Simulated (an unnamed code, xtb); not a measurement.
One start relaxed at several levels (xtb for GFN2-xTB, else the unnamed code in def2-TZVP; correlated levels with the program's default frozen cores; the unnamed code runs unrestricted): CHO (intended: SMILES [CH]=O), bond C1-H3 stretched by 0.9 A.

```xyz
3

C     -0.4517     0.2818    -0.0088
O     -0.0306     0.9589    -0.8788
H      0.4822    -1.2408     0.8876
```
Charge 0, spin multiplicity 2.

Bonds are judged by distance (1.2 times the sum of covalent radii, 1.32 for bridging hydrogen, 1.5 where pieces are held stiffly; atoms across a flat four-ring of two O, N, S or halogen bridges, and doubly bridged s-block atoms, are not joined).

The multiplicity alone is fixed; the levels may sit in different spatial states.

```
level                                                    first stationary point  lowering from it (kcal/mol)                                 final structure  point group  C–O bonds (Å)  lowest mode (cm⁻¹)  rough cost (core-s, shared machine)
--------  ---------------------------------------------------------------------  ---------------------------  ----------------------------------------------  -----------  -------------  ------------------  -----------------------------------
GFN2-xTB                                                                minimum                          0.0                                      same bonds           Cs          1.180                1046                                    -
HF         very flat minimum (lowest mode 3 cm⁻¹; its symmetry is not resolved)                          0.0  separated CO + H (closest contact O···H 5.0 Å)           Cs          1.103                   3                                   10
MP2       very flat minimum (lowest mode 7i cm⁻¹; its symmetry is not resolved)                          0.0  separated CO + H (closest contact C···H 4.3 Å)           Cs          1.137                  7i                                   30
CCSD(T)    very flat minimum (lowest mode 5 cm⁻¹; its symmetry is not resolved)                          0.0  separated CO + H (closest contact O···H 4.3 Å)           Cs          1.134                   5                                  600
```

GFN2-xTB: This xTB method has no spin polarisation; the multiplicity only sets the occupations.
HF: Another start of this set ends 7.71 kcal/mol lower at this level (the intended structure, SMILES [CH]=O; Cs).
HF: At the end point <S²> = 0.75.
HF, MP2, CCSD(T): Which piece holds the spin is not read from the run.
HF, MP2, CCSD(T): Distances between the pieces and their soft modes are only loosely converged.
MP2: Another start of this set ends 14.1 kcal/mol lower at this level (the intended structure, SMILES [CH]=O; Cs).
MP2, CCSD(T): At the end point <S²> of the reference = 0.75.
CCSD(T): Another start of this set ends 16.6 kcal/mol lower at this level (the intended structure, SMILES [CH]=O; Cs).
